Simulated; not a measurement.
Enthalpy of formation (eV/atom) of solids drawn from the class of carbides, at two levels: PBE (plane waves, PAW), and LDA (PAW).

| solid | PBE | LDA |
|---|---|---|
| rock-salt HfC | -0.918 | -1.018 |
| rock-salt ZrC | -0.859 | ? |
| 4H SiC | -0.204 | -0.286 |
| antifluorite Be2C | -0.233 | -0.301 |
| rock-salt NbC | -0.544 | -0.628 |
| rock-salt TaC | -0.596 | -0.689 |
| rock-salt TiC | -0.831 | -0.946 |
| hexagonal WC | -0.145 | -0.254 |

Question: Estimate the withheld LDA value from the other rows.

Answer: One way: carry over the typical difference. The differences LDA − PBE of the other rows, in order: -0.115, -0.109, -0.100, -0.093, -0.084, -0.082, -0.068; median -0.093. Rock-salt ZrC: -0.859 + (-0.093) = -0.952 eV/atom; the run gives -0.937 eV/atom. The differences spread from -0.115 to -0.068, so such an estimate is rough.

Over all 8 rows LDA is the larger in 0.

Database compounds that came out metallic weren't drawn.

Run without spin polarisation: rock-salt NbC, rock-salt TaC, hexagonal WC.

Spin–orbit coupling is left out, also for the solids with elements from indium on (rock-salt HfC, rock-salt TaC, hexagonal WC); its size isn't shown.

The solid named is at each level's own relaxed cell; a reference phase can be a single point on another level's cell. The program's density-functional and Hartree–Fock values are scalar-relativistic unless marked +SOC, with PAW data made under PBE.
